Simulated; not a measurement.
`C=CC(F)F`. Total charge 0; spin multiplicity 1.

| atom | x (Å) | y (Å) | z (Å) |
| --- | --- | --- | --- |
| C1 | 1.0429 | 0.5553 | 0.7411 |
| C2 | -0.0890 | -0.1048 | 0.5671 |
| C3 | -0.6761 | -0.4065 | -0.7690 |
| F4 | 0.0032 | 0.2074 | -1.7669 |
| F5 | -1.9636 | 0.0383 | -0.8169 |
| H6 | 1.6131 | 0.9262 | -0.1022 |
| H7 | 1.4316 | 0.7465 | 1.7338 |
| H8 | -0.6649 | -0.4827 | 1.4063 |
| H9 | -0.6973 | -1.4797 | -0.9933 |

(1) What are the harmonic wavenumbers in cm⁻¹ at PBE0-D4/def2-TZVP (finite differences of forces, unscaled)? (Best estimate.)

(2) Is this a minimum?

(3) Give the ideal-gas thermochemistry at 298.15 K and 1 bar (rigid rotor, harmonic oscillator; point group C1, symmetry number 1).

(4) And at 400, 500, 600, 800 and 1000 K?

Answers

(1) Computed: 108, 270, 384, 522, 582, 733, 965, 993, 1022, 1027, 1115, 1189, 1314, 1372, 1403, 1451, 1738, 3056, 3170, 3191, 3262.

(2) Yes, all 21 modes are real.

(3) Zero-point energy 172.7 kJ/mol; H(298) − E = 188.4 kJ/mol; entropy 302.3 J/(mol·K), of which translation 163.2, rotation 106.3, vibration 32.8; G(298) − E = 98.2 kJ/mol.

(4) 
```json
{"T (K)": "400", "H − E (kJ/mol)": "197.3", "S (J/mol/K)": "327.9", "G − E (kJ/mol)": "66.1"}
{"T (K)": "500", "H − E (kJ/mol)": "207.8", "S (J/mol/K)": "351.3", "G − E (kJ/mol)": "32.1"}
{"T (K)": "600", "H − E (kJ/mol)": "219.7", "S (J/mol/K)": "373.0", "G − E (kJ/mol)": "-4.1"}
{"T (K)": "800", "H − E (kJ/mol)": "247.0", "S (J/mol/K)": "412.1", "G − E (kJ/mol)": "-82.7"}
{"T (K)": "1000", "H − E (kJ/mol)": "277.5", "S (J/mol/K)": "446.1", "G − E (kJ/mol)": "-168.6"}
```

Wall times of runs on this molecule (9 atoms): PBE0-D4/def2-TZVP relaxation, 31 s; PBE0-D4/def2-TZVP vibrational analysis, 1.7 min. They ran on 2 threads (processor not recorded). The program was a development build.
